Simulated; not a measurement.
Input (B3LYP-D3(BJ)/def2-TZVP):

Input:
```yaml
crystal:
  periodic: [false, false, false]
  atoms:
    - {symbol: C, position_ang: [-0.01151944, -0.00615931, 0.12385319]}
    - {symbol: H, position_ang: [-0.03013362, -0.00527435, 1.21473729]}
    - {symbol: Cl, position_ang: [0.01137122, 1.66866739, -0.44597047]}
    - {symbol: Cl, position_ang: [1.44183295, -0.85583439, -0.41903421]}
    - {symbol: Cl, position_ang: [-1.45968285, -0.83308787, -0.46798686]}
basis:
  gaussian:
    orbitals: def2-TZVP
hamiltonian:
  xc: b3lyp
  dispersion: d3bj
relax: {f_tol: 0.002, max_steps: 150}
```

Output:

```
Functional definition: B3LYP
integrals: 0.07 GiB planned
1013 factors; their error is unknown
mean field: 0.66 GiB planned
mean field evaluation 1: about -38622.8252 eV, gradient 1.8e1 eV
mean field evaluation 2: about -38622.1746 eV, gradient 2.4e1 eV
mean field evaluation 4: about -38623.5399 eV, gradient 7.0e-1 eV
mean field evaluation 8: about -38623.6229 eV, gradient 2.2e-1 eV
mean field evaluation 16: about -38623.6230 eV, gradient 2.8e-5 eV
mean field -38623.62295463 eV, -1419.3919635506 hartree, gradient 2.8e-5 eV, S^2 0.000000; 0 other end points of the search recorded, 0 dependent functions left out
the calculation of the forces begins
reference -38623.62319464 eV, -1419.3919723708 hartree; 29, 29 occupied and 119, 119 virtual orbitals, 1013 factors
relax step   1: F+E_penalty+E_count = -38623.90326238 eV  Δ(F+E_penalty+E_count) = +0.000e0 eV  max|allowed force component| = 3.116e-1 eV/Å  Δτ_max = 0.0000 Å  (26 SCF iters, accepted)
these checks for a lower state are left out or cut short: starts, cluster_reference, orbital_swaps, neighbouring_geometries, increment
integrals: 0.07 GiB planned
1013 factors; their error is unknown
mean field: 0.66 GiB planned
mean field -38623.63405365 eV, -1419.3923714321 hartree, gradient 1.3e-5 eV, S^2 0.000000; 0 other end points of the search recorded, 0 dependent functions left out
the calculation of the forces begins
reference -38623.63429461 eV, -1419.3923802872 hartree; 29, 29 occupied and 119, 119 virtual orbitals, 1013 factors
relax step   2: F+E_penalty+E_count = -38623.91288720 eV  Δ(F+E_penalty+E_count) = -9.625e-3 eV  max|allowed force component| = 2.909e-1 eV/Å  Δτ_max = 0.0300 Å  (30 SCF iters, accepted)
these checks for a lower state are left out or cut short: starts, cluster_reference, orbital_swaps, neighbouring_geometries, increment
integrals: 0.07 GiB planned
1013 factors; their error is unknown
mean field: 0.66 GiB planned
mean field -38623.63510572 eV, -1419.3924100952 hartree, gradient 1.3e-5 eV, S^2 0.000000; 0 other end points of the search recorded, 0 dependent functions left out
the calculation of the forces begins
reference -38623.63534656 eV, -1419.3924189456 hartree; 29, 29 occupied and 119, 119 virtual orbitals, 1013 factors
relax step   3: F+E_penalty+E_count = -38623.91412034 eV  Δ(F+E_penalty+E_count) = -1.233e-3 eV  max|allowed force component| = 6.445e-2 eV/Å  Δτ_max = 0.0073 Å  (30 SCF iters, accepted)
these checks for a lower state are left out or cut short: starts, cluster_reference, orbital_swaps, neighbouring_geometries, increment
integrals: 0.07 GiB planned
1013 factors; their error is unknown
mean field: 0.66 GiB planned
mean field evaluation 32: about -38623.5530 eV, gradient 1.0e-4 eV
mean field -38623.63525104 eV, -1419.3924154353 hartree, gradient 1.3e-5 eV, S^2 0.000000; 0 other end points of the search recorded, 0 dependent functions left out
the calculation of the forces begins
reference -38623.63549191 eV, -1419.3924242872 hartree; 29, 29 occupied and 119, 119 virtual orbitals, 1013 factors
relax step   4: F+E_penalty+E_count = -38623.91419424 eV  Δ(F+E_penalty+E_count) = -7.390e-5 eV  max|allowed force component| = 5.874e-3 eV/Å  Δτ_max = 0.0010 Å  (32 SCF iters, accepted)
these checks for a lower state are left out or cut short: starts, cluster_reference, orbital_swaps, neighbouring_geometries, increment
integrals: 0.07 GiB planned
1013 factors; their error is unknown
mean field: 0.66 GiB planned
mean field -38623.63527689 eV, -1419.3924163856 hartree, gradient 1.3e-5 eV, S^2 0.000000; 0 other end points of the search recorded, 0 dependent functions left out
the calculation of the forces begins
reference -38623.63551778 eV, -1419.3924252379 hartree; 29, 29 occupied and 119, 119 virtual orbitals, 1013 factors
relax step   5: F+E_penalty+E_count = -38623.91419641 eV  Δ(F+E_penalty+E_count) = -2.169e-6 eV  max|allowed force component| = 2.421e-4 eV/Å  Δτ_max = 0.0003 Å  (31 SCF iters, accepted)
integrals: 0.07 GiB planned
1013 factors; their error is unknown
mean field: 0.66 GiB planned
mean field -38623.63527689 eV, -1419.3924163856 hartree, gradient 1.8e-5 eV, S^2 0.000000; 1 other end points of the search recorded, 0 dependent functions left out
the calculation of the forces begins
reference -38623.63551778 eV, -1419.3924252379 hartree; 29, 29 occupied and 119, 119 virtual orbitals, 1013 factors
Total energy: -38623.91443729 eV, -1419.4026753410 hartree
Atom 0 at    -0.011438    -0.006225     0.108575 Å, force    -0.000004     0.000004    -0.000197 eV/Å
Atom 1 at    -0.029669    -0.005095     1.189922 Å, force     0.000003     0.000005     0.000242 eV/Å
Atom 2 at     0.011134     1.684945    -0.432505 Å, force    -0.000005     0.000088    -0.000011 eV/Å
Atom 3 at     1.455795    -0.864301    -0.405489 Å, force     0.000077    -0.000054    -0.000013 eV/Å
Atom 4 at    -1.473953    -0.841012    -0.454904 Å, force    -0.000071    -0.000043    -0.000021 eV/Å
Dipole moment:    -0.003829     0.000237     0.227129 e Å
```
